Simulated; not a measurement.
Input file:

```yaml
crystal:
  periodic: [false, false, false]
  atoms:
    - {symbol: Si, position_ang: [0.000000, 0.000000, 0.000000]}
    - {symbol: Br, position_ang: [0.000000, 0.000000, 2.426100]}
basis:
  gaussian: {orbitals: aug-cc-pVDZ}
total_charge: -1
correlation: {method: sc_nevpt2, electrons: valence, active_space: {window: {electrons: 6, orbitals: 6}}}
magnetization: {spin_polarized: true, initial_magnetization: 4}
```

```sh
$ dft run in.yaml --threads 1 --pin off --events-out ev --progress --plain --max-ram 2393MiB
```

**Question.** One thing in this input was set wrong on purpose, beside settings that are merely unusual. What is the gravest fault, and what does the program do?

**Answer.** Active space on unrestricted orbitals. How the run ends: refused.
```
Error: invalid value for `correlation.active_space`: it starts from restricted Hartree–Fock orbitals; set hamiltonian.xc: hf without magnetization.spin_polarized
```

Time and hardware: the calculation behind this (2 atoms in its input) lasted 0.03 s of wall time on one thread of Arm Neoverse V1. The host was shared, and the program was a development build.
